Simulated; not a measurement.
in.yaml

```yaml
crystal:
  periodic: [false, false, false]
  atoms:
    - {symbol: Al, position_ang: [0.000000, -0.493006, 0.000000]}
    - {symbol: F, position_ang: [0.000000, 0.350083, -1.414295]}
    - {symbol: F, position_ang: [0.000000, 0.350083, 1.414295]}
basis:
  gaussian: {orbitals: cc-pVDZ}
magnetization: {spin_polarized: true, initial_magnetization: 1}
hamiltonian: {xc: {name: B3LYP}}
```

```sh
$ dft run in.yaml --threads 1 --pin off --events-out ev --progress --plain --max-ram 2393MiB
```

Log:

```
438 factors; integrals over basis functions are off by at most 4.6e-4 eV
mean field evaluation 1: about -12029.4128 eV, gradient 3.6e1 eV
mean field evaluation 2: about -12015.5648 eV, gradient 7.5e1 eV
mean field evaluation 4: about -12033.6945 eV, gradient 3.6e-1 eV
mean field evaluation 8: about -12033.7374 eV, gradient 2.1e-2 eV
mean field evaluation 16: about -12033.7374 eV, gradient 2.2e-5 eV
mean field -12033.73737697 eV, -442.2316918436 hartree, gradient 1.2e-5 eV, S^2 0.750925; 0 other end points of the search recorded, 0 dependent functions left out
reference -12033.73756649 eV, -442.2316988083 hartree; 16, 15 occupied and 30, 31 virtual orbitals, 438 factors
Total energy: -12033.73756649 eV, -442.2316988083 hartree
```

Ran on 1 thread of Arm Neoverse N1, shared host: 2.2 s wall, 0.1 GiB peak host memory.
